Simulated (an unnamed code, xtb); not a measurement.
Breaking the F1–H2 bond in HF (multiplicity 1 held). Energies count from the point at 0.925 Å.


Restricted levels (R-, RO-) in cc, def2 and unpolarised 6-31G sets keep to the state of the molecule at rest. Active spaces are followed from rest. Full CI gives the lowest state of the spin. Left out are points that failed, MP2 points that dive below the minimum, coupled-cluster points behind a jump of the amplitudes or a sharp parting from full CI or MRCI, small-basis points behind a change of solution, and semi-empirical points at long bonds. Curves can end on different states.

Correlated levels freeze the cores.

Programs: unnamed code (Gaussian basis) for Hartree–Fock, density functionals and correlated methods; xtb for the GFN methods. Each number belongs to the level named beside it. The GFN methods have no spin term and hold the electronic entropy of 300 K.

Energies in kcal/mol.

| R (Å) | GFN2-xTB | R-MP2/cc-pVDZ | R-CCSDT/cc-pVDZ | FIC-NEVPT4(SD) on CASSCF(8,5)/cc-pVDZ | FCI/cc-pVDZ |
|---|---|---|---|---|---|
| 0.740 | 41.4 | 37.0 | 36.9 | 36.9 | 37.0 |
| 0.832 | 8.0 | 6.8 | 6.8 | 6.8 | 6.8 |
| 0.925 | 0.0 | 0.0 | 0.0 | 0.0 | 0.0 |
| 1.017 | 3.1 | 5.3 | 5.2 | 5.2 | 5.2 |
| 1.109 | 10.8 | 16.6 | 16.2 | 16.2 | 16.1 |
| 1.248 | 24.5 | 37.9 | 36.7 | 36.8 | 36.6 |
| 1.387 | 38.5 | 59.8 | 57.3 | 57.5 | 57.1 |
| 1.618 | 60.1 | 92.3 | 85.8 | 86.0 | 85.4 |
| 1.849 | 77.7 | 117.4 | 105.1 | 105.0 | 104.6 |
| 2.126 | 93.1 | 137.9 | 117.8 | 117.2 | 117.2 |
| 2.496 | 105.7 | 151.1 | 124.3 | 123.5 | 123.7 |
| 2.958 | left out | 149.9 | 126.2 | 125.6 | 125.9 |
| 3.698 | left out | 122.8 | 126.5 | 126.1 | 126.5 |

Doubts at one or more of the structures used: a restricted determinant that unrestricted orbitals would lower (R-MP2/cc-pVDZ, R-CCSDT/cc-pVDZ); other coupled-cluster roots lie near (R-CCSDT/cc-pVDZ); T1 above 0.05 (R-CCSDT/cc-pVDZ).

The unnamed code is a program for electronic structure.
